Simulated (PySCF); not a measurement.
CF4, triplet, at the geometry of the source list (a higher spin typed on purpose: for a closed-shell molecule this is an excited state), with bond 3-2 at 1.25 times its length.

The PySCF input:
```python
from pyscf import gto, scf, dft

mol = gto.M(
    atom='''
F    -0.036500   -1.030700   -0.814500
C     0.000000    0.000000   -0.000000
F    -0.173250    1.386625   -0.863500
F    -0.977100   -0.097100    0.873400
F     1.152200    0.018400    0.631800
''',
    basis='3-21g',
    charge=0,
    spin=2,
    verbose=4,
)

mf = dft.UKS(mol)
mf.xc = 'b3lyp'
mf.kernel()
mo_i, mo_e, stable_i, stable_e = mf.stability(internal=True, external=False, return_status=True, nroots=6, tol=1e-6)
print('internally stable:', stable_i, ' externally stable:', stable_e)
if not stable_i:
    umf = mf.copy()
    umf.scf_summary = {}
    umf.kernel(umf.make_rdm1(mo_i, mf.mo_occ))
```

Task: Predict the dipole moment from B3LYP/3-21G (PySCF).

Result: 1.56 D

Task: What HOMO energy does B3LYP/3-21G give?

Result: -2.85 eV

Task: What number of basis functions does B3LYP/3-21G give?

Result: 45

Task: Estimate the Mulliken (on the basis functions themselves) charges in atom order that B3LYP/3-21G returns for this input.

Result: F1 -0.29, C2 0.75, F3 0.13, F4 -0.30, F5 -0.29

Task: What nuclear repulsion energy does B3LYP/3-21G give?

Result: 195.6474 Eh

Task: Predict the total energy from B3LYP/3-21G.

Result: -434.794844 Ha

These values belong to the state on which the SCF converged, which isn't shown to be the lowest.

Task: Roughly what does it cost on one core?

Result: very roughly 20 core-seconds.
